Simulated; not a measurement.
Reaction: CH3O (SMILES [O]C, doublet) → CH3O (SMILES [CH2]O, doublet)
Each species at its own B3LYP-D3(BJ)/def2-TZVP minimum.

Wanted: isomerisation energy (enthalpy at 298 K, B3LYP-D3(BJ) rigid-rotor harmonic-oscillator terms), in kcal/mol. UHF or UKS for unpaired electrons; spin-orbit terms are left out. CBS(X,Y): correlation extrapolated as X^-3, Hartree-Fock from the larger set. A bracket is a step between two methods taken in the basis named. Functionals run without relativity, which enters their misses. Double hybrids freeze cores in their MP2 part. '+ core + X2C': CCSD(T) terms for core correlation (cc-pwCVTZ) and scalar relativity (cc-pVTZ-DK).

CCSD(T)/CBS(aug-cc-pVTZ,aug-cc-pVQZ) + [CCSDT(Q) - CCSD(T)]/aug-cc-pVDZ + core + X2C gives -8.9 kcal/mol.

Task: How far off this value is PBE/def2-TZVPD, in which direction, and which of these levels come nearer: r2SCAN/def2-TZVPD, B3LYP/def2-TZVPD, PBE0/def2-TZVPD, B2PLYP/def2-TZVPD, CCSD(T)/CBS(cc-pVTZ,cc-pVQZ) + core + X2C?

Result: PBE gives -7.1 kcal/mol, 1.8 kcal/mol above it. Differences of the others: r2SCAN/def2-TZVPD 2.3; B3LYP/def2-TZVPD 3.1; PBE0/def2-TZVPD 2.6; B2PLYP/def2-TZVPD 1.5; CCSD(T)/CBS(cc-pVTZ,cc-pVQZ) + core + X2C 0.4 kcal/mol. Nearer than PBE: B2PLYP/def2-TZVPD, CCSD(T)/CBS(cc-pVTZ,cc-pVQZ) + core + X2C.
